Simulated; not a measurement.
**CaMg: from a trial structure to a relaxed crystal**

Theory: DFT PBE, scalar-relativistic, plane waves, PAW. Cutoff 420 eV, Γ-centred k mesh, Gaussian smearing, no spin polarisation in the final step.

CaMg was placed on the tungsten carbide structure type (P-6m2, No. 187), with Ca in place of W, Mg in place of C, at a guessed volume.

```yaml
crystal:
  lattice:
    - [4.12652, 0.00000, 0.00000]
    - [-2.06326, 3.57367, 0.00000]
    - [0.00000, 0.00000, 4.02480]
  atoms:
    - { symbol: Ca, position: [0.00000, 0.00000, 0.00000] }
    - { symbol: Mg, position: [0.66667, 0.33333, 0.50000] }
```

Cell and atoms relax at zero pressure; the relaxation can't lower the symmetry of the start. After a coarse first stage the cell is made exact in the group found at 0.06 Å.

Energies over the elements count from the elements' standard structures at the same level, with no empirical corrections.

**Question.** Which crystal results?

**Answer.** It keeps P-6m2 (No. 187), but not the shape of the type it started on. Conventional cell: a = 3.699 Å, c = 5.561 Å. Around Ca lie 6 Mg at 3.51 Å and 6 Ca at 3.70 Å; Mg is coordinated by 6 Ca at 3.51 Å and 6 Mg at 3.70 Å.

```
Ca Mg
1.0
     3.69911    0.00000    0.00000
    -1.84956    3.20352    0.00000
     0.00000    0.00000    5.56147
Ca Mg
1 1
Cartesian
  0.0000 0.0000 0.0000
  1.8496 1.0678 2.7807
```

**Question.** What are its volume, energy, density and gap?

**Answer.** The volume per atom is 32.95 Å³, the density is 1.62 g/cm³ and the energy over the elements is 0.05 eV/atom. The gap on the 18×18×10 mesh is 0 eV (a metal).

The final run used a 18×18×10 mesh on its 2-atom cell and 0.10 eV smearing. The k mesh leaves about 4 meV/atom of noise in metals. Symmetry constrained the relaxation, so the result can be a saddle point.

Cost: 3 runs of about 1.8 core-minutes in all, on Arm Neoverse V2 (shared hosts).